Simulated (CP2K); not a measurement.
# C4H9Cl (1-chlorobutane) at MP2/6-31G(d) (spherical functions)

Aim: the energy change on altering one bond length of C4H9Cl (1-chlorobutane) at MP2/6-31G* (spherical functions), from 2 runs. 

Program for the calculation: CP2K 2026.2.

**1. The system as given**

C4H9Cl has 14 atoms, charge 0, and is taken as a singlet. SMILES: `CCCCCl`. Geometry: relaxed at PBE0-D4/def2-TZVP. This is one conformer, not always the lowest.

Bond lengths: C1–C2 1.518 Å, C2–C3 1.519 Å, C3–C4 1.510 Å, C4–Cl5 1.790 Å, C1–H6 1.094 Å, C1–H7 1.093 Å, C1–H8 1.092 Å, C2–H9 1.094 Å, C2–H10 1.096 Å, C3–H11 1.095 Å, C3–H12 1.098 Å, C4–H13 1.091 Å, C4–H14 1.089 Å. Some angles: C1–C2–C3 112.5°, C2–C3–C4 114.4°, C3–C4–Cl5 112.2°, C1–C2–H9 109.9°, C1–C2–H10 109.8°, C3–C2–H9 109.1°, C3–C2–H10 109.1°, C2–C1–H6 111.4°, C2–C1–H7 111.1°, C2–C1–H8 111.4°.

**2. The energy at MP2/6-31G(d) (spherical functions)**

The input, molecule.xyz:

```xyz
14

C     -1.524400     0.759500     0.972100
C     -0.619100     0.408500    -0.195200
C      0.553200    -0.463500     0.220100
C      1.473800    -0.851500    -0.912800
Cl     2.323200     0.561500    -1.610000
H     -1.939800    -0.138700     1.438100
H     -0.976300     1.307300     1.743600
H     -2.360800     1.385100     0.653500
H     -0.238300     1.323100    -0.658700
H     -1.195700    -0.111200    -0.969500
H      1.135500     0.036600     1.001100
H      0.177600    -1.396000     0.661200
H      0.925600    -1.313600    -1.734800
H      2.252500    -1.536300    -0.579900
```

The input, calc.inp:

```
&FORCE_EVAL
    METHOD QUICKSTEP
    &DFT
        BASIS_SET_FILE_NAME ./6_31gs.basis
        POTENTIAL_FILE_NAME POTENTIAL
        &QS
            METHOD GAPW
            EPS_DEFAULT 1.0E-10
        &END
        &MGRID
            CUTOFF 280
            REL_CUTOFF 50
            NGRIDS 4
        &END
        &POISSON
            PERIODIC NONE
            POISSON_SOLVER MULTIPOLE
        &END
        &SCF
            SCF_GUESS ATOMIC
            EPS_SCF 1.0E-07
            MAX_SCF 100
            ADDED_MOS 3
            &DIAGONALIZATION
                ALGORITHM STANDARD
            &END
            &MIXING
                METHOD DIRECT_P_MIXING
                ALPHA 0.4
            &END
        &END
        &XC
            &XC_FUNCTIONAL NONE
            &END
            &HF
                FRACTION 1
                &SCREENING
                    EPS_SCHWARZ 1.0E-10
                &END
                &MEMORY
                    MAX_MEMORY 1050
                &END
            &END
            &WF_CORRELATION
                &MP2
                    METHOD DIRECT_CANONICAL
                &END
                MEMORY 900
            &END
        &END
        &PRINT
            &MOMENTS
                PERIODIC F
                REFERENCE COM
                MAX_MOMENT 1
            &END
            &MO ON
                ENERGIES T
                OCCUPATION_NUMBERS T
                NDIGITS 6
                &EACH
                    QS_SCF 0
                &END
                ADD_LAST NUMERIC
            &END
            &LOWDIN ON
            &END
            &HIRSHFELD OFF
            &END
        &END
    &END
    &SUBSYS
        &CELL
            ABC 11.7 9.9 10.5
            PERIODIC NONE
        &END
        &TOPOLOGY
            COORD_FILE_NAME molecule.xyz
            COORD_FILE_FORMAT XYZ
            &CENTER_COORDINATES
            &END
        &END
        &KIND C
            BASIS_SET 6-31Gs
            POTENTIAL ALL
            LEBEDEV_GRID 194
            RADIAL_GRID 100
        &END
        &KIND Cl
            BASIS_SET 6-31Gs
            POTENTIAL ALL
            LEBEDEV_GRID 194
            RADIAL_GRID 100
        &END
        &KIND H
            BASIS_SET 6-31Gs
            POTENTIAL ALL
            LEBEDEV_GRID 194
            RADIAL_GRID 100
        &END
    &END
&END
&GLOBAL
    PROJECT_NAME calc
    RUN_TYPE ENERGY
    PRINT_LEVEL MEDIUM
&END
```

The run is started by

```bash
$ OMP_NUM_THREADS=1 cp2k.psmp calc.inp > calc.out
```

The log of the run, shortened:

```text
CP2K| version string:                                       CP2K version 2026.2
[...]
 GLOBAL| Method name                                                        CP2K
[...]
 GLOBAL| Run type                                                         ENERGY
[...]
 DFT| Spin restricted Kohn-Sham (RKS) calculation                            RKS
 DFT| Multiplicity                                                             1
[...]
 DFT| Charge                                                                   0
[...]
 QS| Method:                                                                GAPW
[...]
 QS| Density cutoff [a.u.]:                                                140.0
[...]
 QS| Relative density cutoff [a.u.]:                                        25.0
[...]
                             - Atoms:                                         14
[...]
                             - Spherical basis functions:                     92
[...]
 Number of electrons:                                                         50
[...]
     1 P_Mix/Diag. 0.40E+00    3.9     0.43181528      -617.8870651197 -6.18E+02
[...]
    15 DIIS/Diag.  0.92E-07    0.4     0.00000006      -616.1958924600 -2.27E-13
  *** SCF run converged in    15 steps ***
[...]
  Overlap energy of the core charge distribution:               0.00000746604183
  Self energy of the core charge distribution:               -327.98767850273862
  Core Hamiltonian energy:                                   -290.38296914346307
  Hartree energy:                                              98.65001003881707
  Exchange-correlation energy:                                  0.00000000000000
  Hartree-Fock Exchange energy:                               -51.57154776382859
[...]
                     Mulliken Population Analysis
 #  Atom  Element  Kind  Atomic population                           Net charge
       1     C        1          6.490782                             -0.490782
       2     C        1          6.316394                             -0.316394
       3     C        1          6.318716                             -0.318716
       4     C        1          6.388926                             -0.388926
       5     Cl       2         17.116055                             -0.116055
       6     H        3          0.840476                              0.159524
       7     H        3          0.835913                              0.164087
       8     H        3          0.828355                              0.171645
       9     H        3          0.810421                              0.189579
      10     H        3          0.842406                              0.157594
      11     H        3          0.816256                              0.183744
      12     H        3          0.827792                              0.172208
[...]
  Dipole moment [Debye]
    X= -0.1318510E+01 Y= -0.1610133E+01 Z=  0.1054931E+01  Total=      2.3332120
[...]
 ENERGY| Total FORCE_EVAL ( QS ) energy [hartree]           -616.861284046008336
[...]
```

Wall time 16 s (1 thread of Arm Neoverse V2, shared host); peak memory 0.63 GiB.

**3. The distorted shape, same level**

The input, molecule.xyz:

```xyz
14

C     -1.399775     1.028971     0.832294
C     -0.494475     0.677971    -0.335006
C      0.677825    -0.194029     0.080294
C      1.598425    -0.582029    -1.052606
Cl     2.447825     0.830971    -1.749806
H     -1.939800    -0.138700     1.438100
H     -0.851675     1.576771     1.603794
H     -2.236175     1.654571     0.513694
H     -0.113675     1.592571    -0.798506
H     -1.071075     0.158271    -1.109306
H      1.260125     0.306071     0.861294
H      0.302225    -1.126529     0.521394
H      1.050225    -1.044129    -1.874606
H      2.377125    -1.266829    -0.719706
```

The input, calc.inp:

```
&FORCE_EVAL
  METHOD Quickstep
  &DFT
    BASIS_SET_FILE_NAME ./6_31gs.basis
    POTENTIAL_FILE_NAME POTENTIAL
    CHARGE 0
    MULTIPLICITY 1
    &QS
      METHOD GAPW
      EPS_DEFAULT 1.0E-10
    &END QS
    &MGRID
      CUTOFF 280
      REL_CUTOFF 50
      NGRIDS 4
    &END MGRID
    &POISSON
      PERIODIC NONE
      POISSON_SOLVER MULTIPOLE
    &END POISSON
    &SCF
      SCF_GUESS ATOMIC
      EPS_SCF 1.0E-07
      MAX_SCF 150
      ADDED_MOS 5
      &DIAGONALIZATION
        ALGORITHM STANDARD
      &END DIAGONALIZATION
      &MIXING
        METHOD DIRECT_P_MIXING
        ALPHA 0.4
      &END MIXING
    &END SCF
    &XC
      &XC_FUNCTIONAL NONE
      &END XC_FUNCTIONAL
      &HF
        FRACTION 1
        &SCREENING
          EPS_SCHWARZ 1.0E-10
          SCREEN_ON_INITIAL_P F
        &END SCREENING
        &INTERACTION_POTENTIAL
          POTENTIAL_TYPE COULOMB
        &END INTERACTION_POTENTIAL
        &MEMORY
          MAX_MEMORY 1050
        &END MEMORY
      &END HF
      &WF_CORRELATION
        &MP2
          METHOD DIRECT_CANONICAL
        &END MP2
        MEMORY 900
      &END WF_CORRELATION
    &END XC
    &PRINT
      &MOMENTS
        PERIODIC F
        REFERENCE COM
        MAX_MOMENT 1
      &END MOMENTS
      &MO ON
        ENERGIES T
        OCCUPATION_NUMBERS T
        NDIGITS 6
        &EACH
          QS_SCF 0
        &END EACH
        ADD_LAST NUMERIC
      &END MO
      &LOWDIN ON
      &END LOWDIN
      &HIRSHFELD OFF
      &END HIRSHFELD
    &END PRINT
  &END DFT
  &SUBSYS
    &CELL
      ABC [angstrom] 11.7 9.9 10.5
      PERIODIC NONE
    &END CELL
    &TOPOLOGY
      COORD_FILE_NAME molecule.xyz
      COORD_FILE_FORMAT XYZ
      &CENTER_COORDINATES
      &END CENTER_COORDINATES
    &END TOPOLOGY
    &KIND C
      BASIS_SET 6-31Gs
      POTENTIAL ALL
      LEBEDEV_GRID 194
      RADIAL_GRID 100
    &END KIND
    &KIND Cl
      BASIS_SET 6-31Gs
      POTENTIAL ALL
      LEBEDEV_GRID 194
      RADIAL_GRID 100
    &END KIND
    &KIND H
      BASIS_SET 6-31Gs
      POTENTIAL ALL
      LEBEDEV_GRID 194
      RADIAL_GRID 100
    &END KIND
  &END SUBSYS
&END FORCE_EVAL

&GLOBAL
  PROJECT calc
  RUN_TYPE ENERGY
  PRINT_LEVEL MEDIUM
&END GLOBAL
```

The run is started by

```bash
$ OMP_NUM_THREADS=1 cp2k.psmp -i calc.inp > calc.out 2>&1
```

The log of the run, shortened:

```text
CP2K| version string:                                       CP2K version 2026.2
[...]
 GLOBAL| Method name                                                        CP2K
[...]
 GLOBAL| Run type                                                         ENERGY
[...]
 DFT| Spin restricted Kohn-Sham (RKS) calculation                            RKS
 DFT| Multiplicity                                                             1
[...]
 DFT| Charge                                                                   0
[...]
 QS| Method:                                                                GAPW
[...]
 QS| Density cutoff [a.u.]:                                                140.0
[...]
 QS| Relative density cutoff [a.u.]:                                        25.0
[...]
                             - Atoms:                                         14
[...]
                             - Spherical basis functions:                     92
[...]
 Number of electrons:                                                         50
[...]
     1 P_Mix/Diag. 0.40E+00    3.8     0.42761864      -617.6702174397 -6.18E+02
[...]
    16 DIIS/Diag.  0.97E-07    0.4     0.00000005      -616.1542300478 -1.02E-12
  *** SCF run converged in    16 steps ***
[...]
  Overlap energy of the core charge distribution:               0.00000667142576
  Self energy of the core charge distribution:               -327.98767850273862
  Core Hamiltonian energy:                                   -290.63782856355033
  Hartree energy:                                              98.87117679962275
  Exchange-correlation energy:                                  0.00000000000000
  Hartree-Fock Exchange energy:                               -51.46583095008270
[...]
  Dipole moment [Debye]
    X= -0.1094770E+01 Y= -0.1284402E+01 Z=  0.8138275E+00  Total=      1.8736395
[...]
 ENERGY| Total FORCE_EVAL ( QS ) energy [hartree]           -616.823196951204068
[...]
```

Wall time 16 s (1 thread of Arm Neoverse V2, shared host); peak memory 0.63 GiB.

**4. Summary of results**

At MP2/6-31G* (spherical functions):

| quantity | value |
| --- | --- |
| first shape: total energy | -616.86128 Eh |
| first shape: dipole moment (of the density that the program reports) | 2.33 D |
| first shape: HOMO energy (Hartree–Fock orbitals) | -11.56 eV |
| first shape: LUMO energy (Hartree–Fock orbitals) | 5.52 eV |
| first shape: HOMO–LUMO gap (Hartree–Fock orbitals) | 17.08 eV |
| first shape: correlation energy | -665.4 mEh |
| distorted shape: total energy | -616.82320 Eh |
| distorted shape: dipole moment (of the density that the program reports) | 1.87 D |
| distorted shape: HOMO energy (Hartree–Fock orbitals) | -11.54 eV |
| distorted shape: LUMO energy (Hartree–Fock orbitals) | 5.49 eV |
| distorted shape: HOMO–LUMO gap (Hartree–Fock orbitals) | 17.02 eV |
| distorted shape: correlation energy | -669.0 mEh |
| energy change with the C1–H6 bond stretched from 1.094 to 1.422 Å | 1.036 eV |

In words: With the C1–H6 bond stretched from 1.094 to 1.422 Å the energy rises by 1.04 eV (24 kcal/mol). The first shape isn't relaxed at this level, so the change isn't measured from a minimum.
